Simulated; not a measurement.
We consider wurtzite MgTe, described by BLYP (plane waves, PAW).

Input:

Input:
```yaml
crystal:
  lattice:
    - [2.3598036405, -4.0872998013, 0.0]
    - [2.3598036405, 4.0872998013, 0.0]
    - [0.0, 0.0, 7.7060869873]
  atoms:
    - { symbol: Mg, position: [0.6666666667, 0.3333333333, 0.5001693848] }
    - { symbol: Mg, position: [0.3333333333, 0.6666666667, 0.0001693848] }
    - { symbol: Te, position: [0.6666666667, 0.3333333333, 0.8758306152] }
    - { symbol: Te, position: [0.3333333333, 0.6666666667, 0.3758306152] }
basis:
  ecutwfc: 520
  ecutrho_ratio: 4
  xc_grid: 2
kpoints:
  mp_grid: { grid: [12, 12, 6] }
hamiltonian:
  xc: blyp
  dispersion: none
  pseudopotentials: { kind: paw }
scf:
  occupations: { method: fermi_dirac, width: 0.01 }
output:
  forces: true
  stress: true
  eigenvalues: true
relax:
  f_tol: 0.004
  escape_saddle: false
  max_steps: 80
  cell: { stress_tol: 0.02, fix: [volume] }
```

The run printed, among other lines:

```
Relaxation: its limit of steps is 80 (relax.max_steps)
Crystal: 4 atoms, lattice volume = 148.654 Å³
Basis set: ecut = 520 eV, 3995 PW (Γ), exchange–correlation on 72×72×120 points (8 copies of the dense FFT grid, shifted against one another)
Bands: 32, of which v1, the nominal top of the filled ones, is band 26 counted from 1 (25 counted from 0)
Symmetry: 12 space group operations
Space group: P63mc (ITA 186), of the structure as read, at distance tolerance 5.3e-5 Å
k-points: 76 of 864 (time reversal used)
Functional: x = b88, c = lyp
SCF iter   1: F=—  HF=-17852.280905 eV  |F-HF|=—  |Δ(HF+E_count)|=         —  Δρ=2.82e-3  dr2=1.27e-2
SCF iter   2: F=—  HF=-17852.276639 eV  |F-HF|=—  |Δ(HF+E_count)|=   4.27e-3  Δρ=1.39e-3  dr2=3.11e-3
  ...
SCF 1 converged in 6 iterations: F = -17852.275917 eV  dr2 = 7.79e-8
Crystal: 4 atoms, lattice volume = 148.654 Å³
Initial density: handed on by an earlier stage of this run
SCF iter   5: F=—  HF=-17852.275917 eV  |F-HF|=—  |Δ(HF+E_count)|=  6.73e-10  Δρ=9.04e-8  dr2=1.02e-11
SCF iter   6: F=-17852.275917 eV  HF=-17852.275917 eV  |F-HF|=3.64e-12  |Δ(HF+E_count)|=  7.28e-12  Δρ=1.83e-8  dr2=6.81e-13
SCF 2 converged in 6 iterations: F = -17852.275917 eV  dr2 = 6.81e-13
SCF converged after 6 iterations
Free energy (F): -17852.275917 eV
Internal energy: -17852.275917 eV  (E = F + TS)
E sigma→0 (E₀):  -17852.275917 eV
Fermi energy:    4.872692 eV
--- Stress (GPa, compression-positive) ---
       -1.121839      -0.000000       0.000000
       -0.000000      -1.121839       0.000000
       -0.000000       0.000000      -1.120299
  P = ⅓ Tr σ = -1.1213 GPa (-11.213 kbar)
```

The cell is one volume of an energy–volume scan, off the minimum.

The PAW data were made under PBE.

Note: the cell is over a tenth larger than the published one: this point of the scan is stretched past BLYP's own minimum, as the negative pressure shows, and BLYP tends to overestimate volumes besides. The excess is therefore not the level's error at equilibrium.

Cost on a shared machine: very roughly 60 core-seconds.

The program is an electronic-structure code.
